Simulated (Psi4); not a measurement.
# [BH3]− (SMILES [BH3-]) at UDSD-BLYP-D3(BJ)/aug-pcseg-1 (density fitting for correlation), part 2 of 2

Psi4 1.11. Earlier steps stand in the parts before.

**3. Singlet neutral BH3 at the same level**

Contents of calc.in:

```
memory 1600 MB

molecule {
  0 1
  B      0.150430    -0.037330    -0.233800
  H      0.917080     0.452560     0.628490
  H     -0.279230    -1.161080     0.118390
  H     -0.788270     0.745860    -0.513080
  symmetry c1
  no_reorient
  no_com
}

set {
  basis aug-pcseg-1
  reference uks
  scf_type direct
  freeze_core true
}

E = energy("dsd-blyp-d3(bj)")
```

Run with:

```sh
psi4 -n 1 calc.in calc.out
```

calc.out:

```text
Psi4 1.11 release

   => Loading Basis Set <=

    Name: AUG-PCSEG-1
    Role: ORBITAL
    Keyword: BASIS

   => DSD-BLYP-D3(BJ): Empirical Dispersion <=

        s6 =       0.500000
        s8 =       0.213000
        a1 =       0.000000
        a2 =       6.051900

         ---------------------------------------------------------
                                   SCF
                              UKS Reference
                        1 Threads,   1525 MiB Core
         ---------------------------------------------------------

  ==> Geometry <==

    Molecular point group: c1
    Full point group: C1

    Geometry (in Angstrom), charge = 0, multiplicity = 1:

       Center              X                  Y                   Z               Mass
    ------------   -----------------  -----------------  -----------------  -----------------
         B            0.150430000000    -0.037330000000    -0.233800000000    11.009305360000
         H            0.917080000000     0.452560000000     0.628490000000     1.007825032230
         H           -0.279230000000    -1.161080000000     0.118390000000     1.007825032230
         H           -0.788270000000     0.745860000000    -0.513080000000     1.007825032230

  Running in c1 symmetry.

  Rotational constants: A =      5.51554  B =      5.51215  C =      3.89389 [cm^-1]
  Rotational constants: A = 165351.69262  B = 165250.21765  C = 116735.82601 [MHz]
  Nuclear repulsion =    7.097351203864816

  Charge       = 0
  Multiplicity = 1
  Electrons    = 8
  Nalpha       = 4
  Nbeta        = 4

  ==> Algorithm <==

  SCF Algorithm Type is DIRECT.
  DIIS enabled.
  MOM disabled.
  Fractional occupation disabled.
  Guess Type is SAD.
  Energy threshold   = 1.00e-06
  Density threshold  = 1.00e-06
  Integral threshold = 1.00e-12

  ==> Primary Basis <==

  Basis Set: AUG-PCSEG-1
    Blend: AUG-PCSEG-1
    Number of shells: 24
    Number of basis functions: 50
    Number of Cartesian functions: 52
    Spherical Harmonics?: true
    Max angular momentum: 2

  ==> DFT Potential <==

   => LibXC <=

    Version 7.1.2

   => Composite Functional: DSD-BLYP-D3BJ2B <=

    DSD-BLYP SCS Double Hybrid XC Functional (not dispersion corrected)

    Deriv               =              1
    GGA                 =           TRUE
    Meta                =          FALSE

    Exchange Hybrid     =           TRUE
    MP2 Hybrid          =           TRUE

   => Exchange Functionals <=

    0.2500     XC_GGA_X_B88

   => Exact (HF) Exchange <=

    0.7500               HF

   => Correlation Functionals <=

    0.5300     XC_GGA_C_LYP

   => MP2 Correlation <=

    MP2 SCS Hybrid      =           TRUE
    MP2 OS Alpha        =       0.460000
    MP2 SS Alpha        =       0.600000

   => LibXC Density Thresholds  <==

    XC_GGA_C_LYP:  1.00E-14
    XC_GGA_X_B88:  1.00E-15

   => Molecular Quadrature <=

    Radial Scheme          =       TREUTLER
    Pruning Scheme         =           NONE
    Nuclear Scheme         =       TREUTLER

    Blocking Scheme        =         OCTREE
    BS radius alpha        =              1
    Pruning alpha          =              1
    Radial Points          =             75
    Spherical Points       =            302
    Total Points           =          88735
    Total Blocks           =            708
    Max Points             =            256
    Max Functions          =             50
    Weights Tolerance      =       1.00E-15

   => Loading Basis Set <=

    Name: (AUG-PCSEG-1 AUX)
    Role: JKFIT
    Keyword: DF_BASIS_SCF

  Starting with a DF guess...

  ==> Integral Setup <==

  DFHelper Memory: AOs need 0.003 GiB; user supplied 0.989 GiB.
  SCF_SUBTYPE=INCORE selected. In-core MEM_DF algorithm will be used.
  Using in-core AOs.

  ==> MemDFJK: Density-Fitted J/K Matrices <==

    J tasked:                   Yes
    K tasked:                   Yes
    wK tasked:                   No
    Memory [MiB]:              1012
    Algorithm:                 Core
    Schwarz Cutoff:           1E-12
    Mask sparsity (%):       0.0000
    Fitting Condition:        1E-10

   => Auxiliary Basis Set <=

  Basis Set: (AUG-PCSEG-1 AUX)
    Blend: DEF2-UNIVERSAL-JKFIT
    Number of shells: 43
    Number of basis functions: 129
    Number of Cartesian functions: 149
    Spherical Harmonics?: true
    Max angular momentum: 4

  Cached 100.0% of DFT collocation blocks in 0.128 [GiB].

  Minimum eigenvalue in the overlap matrix is 1.1593282071E-03.
  Reciprocal condition number of the overlap matrix is 1.6129966967E-04.
    Using symmetric orthogonalization.

  ==> Pre-Iterations <==

  SCF Guess: Superposition of Atomic Densities via on-the-fly atomic UHF (no occupation information).

   -------------------------
    Irrep   Nso     Nmo
   -------------------------
     A         50      50
   -------------------------
    Total      50      50
   -------------------------

  ==> Iterations <==

                           Total Energy        Delta E     RMS |[F,P]|

   @DF-UKS iter SAD:   -25.77204151411986   -2.57720e+01   0.00000e+00
   @DF-UKS iter   1:   -26.44363845049321   -6.71597e-01   2.53002e-03 ADIIS/DIIS
   @DF-UKS iter   2:   -26.45619637104353   -1.25579e-02   5.72263e-04 ADIIS/DIIS
   @DF-UKS iter   3:   -26.45685330799337   -6.56937e-04   1.18487e-04 ADIIS/DIIS
   @DF-UKS iter   4:   -26.45690582689959   -5.25189e-05   2.66953e-05 DIIS
   @DF-UKS iter   5:   -26.45690864851959   -2.82162e-06   3.38246e-06 DIIS
   @DF-UKS iter   6:   -26.45690869738821   -4.88686e-08   2.02409e-07 DIIS

  DF guess converged.

  ==> DirectJK: Integral-Direct J/K Matrices <==

    J tasked:                  Yes
    K tasked:                  Yes
    wK tasked:                  No
    Integrals threads:           1
    Screening Type:           CSAM
    Screening Cutoff:        1E-12
    Incremental Fock:           No

   @UKS iter   7:   -26.45689508516935   -2.64569e+01   2.78087e-06 DIIS
   @UKS iter   8:   -26.45689509909301   -1.39237e-08   3.56536e-07 DIIS
  Energy and wave function converged.

  ==> Post-Iterations <==

   Electrons on quadrature grid:
      Nalpha   =    3.9999996682 ; deviation = -3.318e-07
      Nbeta    =    3.9999996682 ; deviation = -3.318e-07
      Ntotal   =    7.9999993365 ; deviation = -6.635e-07

   @Spin Contamination Metric:  -1.598721155E-14
   @S^2 Expected:                0.000000000E+00
   @S^2 Observed:               -1.598721155E-14
   @S   Expected:                0.000000000E+00
   @S   Observed:                0.000000000E+00

    Orbital Energies [Eh]
    ---------------------

    Alpha Occupied:

       1A     -7.380560     2A     -0.640948     3A     -0.435824
       4A     -0.435661

    Alpha Virtual:

       5A     -0.018534     6A      0.024537     7A      0.042045
       8A      0.042053     9A      0.061542    10A      0.076922
      11A      0.076934    12A      0.125129    13A      0.166790
      14A      0.166858    15A      0.166877    16A      0.175995
      17A      0.176028    18A      0.231161    19A      0.231171
      20A      0.254239    21A      0.270013    22A      0.287689
      23A      0.287694    24A      0.290506    25A      0.305341
      26A      0.305377    27A      0.375985    28A      0.376085
      29A      0.379064    30A      0.582695    31A      0.609623
      32A      0.609648    33A      0.737646    34A      1.046286
      35A      1.054697    36A      1.054894    37A      1.521405
      38A      1.521520    39A      1.719581    40A      1.852076
      41A      1.852410    42A      2.072340    43A      2.270874
      44A      2.271220    45A      2.381412    46A      2.609011
      47A      2.609339    48A      2.974871    49A      3.258031
      50A      3.258546

    Beta Occupied:

       1A     -7.380560     2A     -0.640948     3A     -0.435824
       4A     -0.435661

    Beta Virtual:

       5A     -0.018534     6A      0.024537     7A      0.042045
       8A      0.042053     9A      0.061542    10A      0.076922
      11A      0.076934    12A      0.125129    13A      0.166790
      14A      0.166858    15A      0.166877    16A      0.175995
      17A      0.176028    18A      0.231161    19A      0.231171
      20A      0.254239    21A      0.270013    22A      0.287689
      23A      0.287694    24A      0.290506    25A      0.305341
      26A      0.305377    27A      0.375985    28A      0.376085
      29A      0.379064    30A      0.582695    31A      0.609623
      32A      0.609648    33A      0.737646    34A      1.046286
      35A      1.054697    36A      1.054894    37A      1.521405
      38A      1.521520    39A      1.719581    40A      1.852076
      41A      1.852410    42A      2.072340    43A      2.270874
      44A      2.271220    45A      2.381412    46A      2.609011
      47A      2.609339    48A      2.974871    49A      3.258031
      50A      3.258546

    Final Occupation by Irrep:
              A
    DOCC [     4 ]
    SOCC [     0 ]
    NA   [     4 ]
    NB   [     4 ]

  @UKS Final Energy:   -26.45689509909301

   => Energetics <=

    Nuclear Repulsion Energy =              7.0973512038648163
    One-Electron Energy =                 -48.3712893967185735
    Two-Electron Energy =                  16.1392070387447220
    DFT Exchange-Correlation Energy =      -1.3216761577256781
    Empirical Dispersion Energy =          -0.0004877872583002
    VV10 Nonlocal Energy =                  0.0000000000000000
    Total Energy =                        -26.4568950990930141

  UHF NO Occupations:
  HONO-2 :    2  A 2.0000000
  HONO-1 :    3  A 2.0000000
  HONO-0 :    4  A 2.0000000
  LUNO+0 :    5  A 0.0000000
  LUNO+1 :    6  A 0.0000000
  LUNO+2 :    7  A 0.0000000
  LUNO+3 :    8  A 0.0000000

Computation Completed

Properties will be evaluated at   0.000000,   0.000000,   0.000000 [a0]

Properties computed using the SCF density matrix

 Multipole Moments:

 ------------------------------------------------------------------------------------
     Multipole            Electronic (a.u.)      Nuclear  (a.u.)        Total (a.u.)
 ------------------------------------------------------------------------------------

 L = 1.  Multiply by 2.5417464519 to convert [e a0] to [Debye]
 Dipole X            :         -0.9629359            1.1371049            0.1741690
 Dipole Y            :          0.2388114           -0.2821550           -0.0433436
 Dipole Z            :          1.4967027           -1.7672719           -0.2705692
 Magnitude           :                                                    0.3246863

 ------------------------------------------------------------------------------------

	total time  =          3 seconds =       0.05 minutes

   => Loading Basis Set <=

    Name: (AUG-PCSEG-1 AUX)
    Role: RIFIT
    Keyword: DF_BASIS_MP2

	 --------------------------------------------------------
	                          DF-MP2
	      2nd-Order Density-Fitted Moller-Plesset Theory
	              UMP2 Wavefunction,   1 Threads

	 --------------------------------------------------------

	 --------------------------------------------------------
	                 NBF =    50, NAUX =   133
	 --------------------------------------------------------
	   CLASS    FOCC     OCC    AOCC    AVIR     VIR    FVIR
	   ALPHA       1       4       3      46      46       0
	    BETA       1       4       3      46      46       0
	 --------------------------------------------------------

	-----------------------------------------------------------
	 ==================> DF-MP2 Energies <====================
	-----------------------------------------------------------
	 Reference Energy          =     -26.4568950990930141 [Eh]
	 Singles Energy            =      -0.0000000000000000 [Eh]
	 Same-Spin Energy          =      -0.0108133561099998 [Eh]
	 Opposite-Spin Energy      =      -0.0934728325398455 [Eh]
	 Correlation Energy        =      -0.1042861886498453 [Eh]
	 Total Energy              =     -26.5611812877428584 [Eh]
	-----------------------------------------------------------
	 ================> DF-SCS-MP2 Energies <==================
	-----------------------------------------------------------
	 SCS Same-Spin Scale       =       0.6000000000000000 [-]
	 SCS Opposite-Spin Scale   =       0.4600000000000000 [-]
	 SCS Same-Spin Energy      =      -0.0064880136659999 [Eh]
	 SCS Opposite-Spin Energy  =      -0.0429975029683289 [Eh]
	 SCS Correlation Energy    =      -0.1157718510844812 [Eh]
	 SCS Total Energy          =     -26.5726669501774957 [Eh]
	-----------------------------------------------------------

    DSD-BLYP-D3(BJ) Energy Summary
    ------------------------------
    DFT Reference Energy                  =   -26.4568950990930141
    Scaled MP2 Correlation                =    -0.0494855166343288
    @Final double-hybrid DFT total energy =   -26.5063806157273412

	total time  =          0 seconds =       0.00 minutes

    Psi4 run time: 0:00:03.92
```

It took 5.1 s on 1 thread of Intel Xeon Platinum 8488C (Sapphire Rapids), shared host; peak memory 0.34 GiB.

**4. What came out**

What follows sums up all 2 parts.

At UDSD-BLYP-D3(BJ)/aug-pcseg-1 (density fitting for correlation), 1 core orbital frozen:

| quantity | value |
| --- | --- |
| doublet [BH3]−: total energy | -26.52447 Eh |
| doublet [BH3]−: HOMO energy (SCF part's orbitals) (highest over α and β) | 0.04 eV |
| doublet [BH3]−: LUMO energy (SCF part's orbitals) (lowest over α and β) | 3.80 eV |
| doublet [BH3]−: dispersion energy | -1.28 kJ/mol |
| doublet [BH3]−: ⟨S²⟩ | 0.753 |
| singlet neutral BH3: total energy | -26.50638 Eh |
| singlet neutral BH3: HOMO energy (SCF part's orbitals) | -11.85 eV |
| singlet neutral BH3: LUMO energy (SCF part's orbitals) | -0.50 eV |
| singlet neutral BH3: HOMO–LUMO gap (SCF part's orbitals) | 11.35 eV |
| singlet neutral BH3: dispersion energy | -1.28 kJ/mol |
| vertical detachment energy (to the singlet neutral) | 0.492 eV |

Removing an electron at fixed nuclei costs 0.49 eV (47.5 kJ/mol). The HOMO (doublet [BH3]−) lies at positive energy, 0.04 eV; only total energies tell whether the electron is bound.
